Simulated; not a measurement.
One elementary step

Start structure (AlH3SO, closed shell), relaxed at PBE0-D4/def2-TZVP:

Al1  (-0.094, 0.248, 0.343)
S2  (1.233, -0.577, -1.182)
H3  (0.414, 1.270, 1.423)
O4  (-1.716, -0.221, 0.372)
H5  (2.288, 0.115, -0.719)
H6  (-2.124, -0.834, -0.236)
(Å)

The step: AlH₃SO ([OH][AlH][SH]) → AlHO ([OH][Al]) + H₂S; bonds formed: S2–H3; bonds broken: Al1–S2, Al1–H3. Program: an electronic-structure code. Basis: def2-TZVPP and def2-QZVPP. Cores are frozen in the correlated methods. Extrapolation: Hartree–Fock as exp(−7.88 √X), correlation as X^−2.97. Energies below are by CCSD(T) at an estimated basis limit (MP2 extrapolated from triple and quadruple zeta, plus CCSD(T) − MP2 in triple zeta).

Question: What are the electronic barrier and the energy of the step, from the start structure to the end structure? (To be estimated.)

Answer: Computed: Barrier 2.969 eV; step energy 1.770 eV (uphill); reverse barrier, their difference, 1.198 eV. Barrier and step energy count from the start structure, the reverse barrier from the end structure.

The saddle point: One imaginary mode of 1077i cm⁻¹.
```tsv
pair	start (Å)	saddle (Å)	end (Å)
S2–H3	3.30	1.78	1.34
Al1–S2	2.18	2.51	3.40
Al1–H3	1.57	1.69	3.57
```

Zero-point energy (harmonic, PBE0-D4): ZPE is 0.817 eV at the start and 0.740 eV at the saddle, so the barrier goes from 2.969 to 2.891 eV.

First-order rate constant out of the start structure at 698 K by transition-state theory, with harmonic vibrational free energies alone and no tunnelling: ΔA‡ = 2.863 eV, so k = (kB T/h) exp(−ΔA‡/kB T) ≈ 10^-8 s⁻¹ (an order of magnitude at best: rotation, the number of equivalent paths and anharmonicity are left out).

T1 diagnostic: at most 0.019. The restricted Hartree–Fock reference is unstable towards an unrestricted one at one or more of these structures. A large double-excitation amplitude points to some diradical character; no triplet was computed.

Labels in which every atom is bracketed show which atoms are joined, not bond orders.

For scale, one of the runs: CCSD(T)/def2-TZVPP, 157 basis functions, launched by `dft run in.yaml --threads 2 --pin off --events-out ev --progress --plain --max-ram 4352MiB`. Time: 9.5 s of wall clock on 2 CPU threads of an Intel Xeon Platinum 8375C; the host was shared. Peak host memory: 1 GiB.
